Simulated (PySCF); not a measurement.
Gas-phase reaction: 4 CH3NH2 = 4 NH3 + C4H8 (1-butene)

Energies from PySCF (xtb for GFN2), thermal terms from the rigid-rotor harmonic-oscillator model, ideal gas at 1 bar. † marks an energy on the PBE0/def2-TZVP geometry and frequencies; other levels use their own. 6-31G* has spherical d functions here. All species are closed-shell singlets. B3LYP is the form with VWN-RPA correlation.

B3LYP/def2-TZVP† gives ΔH°(298 K) = -76 kJ.

What do GFN2-xTB, ωB97X-V/def2-TZVP†, B3LYP/6-31G* give?

GFN2-xTB: 89 kJ; ωB97X-V/def2-TZVP†: -60 kJ; B3LYP/6-31G*: -13 kJ. For scale, ΔH°(298 K) is -76 kJ at this level, -77 kJ at ωB97M-V/def2-TZVP†, and runs from -97 to 89 kJ over the 19 levels computed.
